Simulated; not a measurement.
Input file:

```yaml
crystal:
  periodic: [false, false, false]
  atoms:
    - {symbol: Ge, position_ang: [0.000000, -0.035871, 0.645964]}
    - {symbol: C, position_ang: [0.000000, 0.061740, -1.235333]}
    - {symbol: N, position_ang: [0.000000, 0.040290, -2.393320]}
    - {symbol: H, position_ang: [0.000000, 1.289585, 1.425554]}
basis:
  gaussian: {orbitals: aug-cc-pVDZ}
total_charge: 1
magnetization: {spin_polarized: false, initial_magnetization: 1}
correlation: {active_space: {ras: {orbitals: [6, 1, 68], electrons: 13, max_holes: 2, max_particles: 2}, fixed_orbitals: true}}
output: {forces: true}
```

```sh
$ dft run in.yaml --threads 1 --pin off --events-out ev --progress --plain --max-ram 2393MiB
```

Log:

```
964 factors; integrals over basis functions are off by at most 6.0e-4 eV
mean field evaluation 1: about -58980.4613 eV, gradient 5.3e1 eV
mean field evaluation 2: about -58980.4654 eV, gradient 5.3e1 eV
mean field evaluation 4: about -58989.6785 eV, gradient 1.8e1 eV
mean field evaluation 8: about -58990.8332 eV, gradient 1.8e-1 eV
mean field evaluation 16: about -58989.2943 eV, gradient 1.5e1 eV
mean field evaluation 32: about -58987.9674 eV, gradient 1.3e0 eV
mean field evaluation 64: about -58990.8304 eV, gradient 1.8e-1 eV
mean field -58990.83348650 eV, -2167.8731452057 hartree, gradient 1.3e-6 eV, S^2 0.750000; 5 other end points of the search recorded, 0 dependent functions left out
reference -58990.83348650 eV, -2167.8731452057 hartree; 23, 22 occupied and 68, 69 virtual orbitals, 964 factors
Error: with the densities for the forces the run needs 2.63 GiB of the host's memory, and 2.33 GiB are given
refused for memory
```

The run gave no result to rely on (out of memory).

Ran on 1 thread of Intel Xeon, shared host: 25 s wall, 0.19 GiB peak host memory.
